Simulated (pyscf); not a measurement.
Structures and frequencies: ωB97X-D3(BJ)/def2-SVP in PySCF. MP2 and CC: frozen core, UHF for open shells. ΔMP2 is the change of the MP2 total energy from the triple- to the quadruple-zeta basis.

Problem. For HP=PH + SiH₂ [singlet] -> P≡P + SiH₄, a concerted two-bond exchange (singlet surface; H–P, H–P broken, H–Si, H–Si formed), PBE/def2-TZVP gives ΔE‡ = -44.2 kJ/mol and ΔE = -201.8 kJ/mol (zero: the separated reactants, with HP=PH trans; in the saddle its hydrogens are cis). In which direction and how far do r²SCAN/def2-TZVP, PBE0-D3(BJ)/def2-TZVP, CCSD(T)/def2-TZVPP + ΔMP2(QZVPP) move these?

Solution. r²SCAN: ΔE‡ = -41.3 kJ/mol, ΔE = -220.7 kJ/mol; PBE0-D3(BJ): ΔE‡ = -30.3 kJ/mol, ΔE = -203.4 kJ/mol; CCSD(T): ΔE‡ = 2.6 kJ/mol, ΔE = -218.4 kJ/mol. PBE's ΔE‡ lies under all of them, by 2.9 to 46.8 kJ/mol. Its reaction energy lies over all of them, by 1.6 to 18.9 kJ/mol. On the reactant side the descent ends in an adduct with a H–Si contact, 35.5 kJ/mol under the separated species and 36.2 kJ/mol under the saddle at ωB97X-D3(BJ)/def2-TZVP. At PBE, r²SCAN and PBE0-D3(BJ) the saddle geometry lies under the separated reactants. These are single points on the ωB97X-D3(BJ) saddle; whether and where these levels have a saddle of their own was not tested. What is counted as formed (H–Si) is already present as a longer contact in the reactant adduct; forming that adduct is a step of its own. One saddle was located; it need not be the lowest between these sides. The CCSD(T) − MP2 part came from the unnamed code, without density fitting, on the same reference.
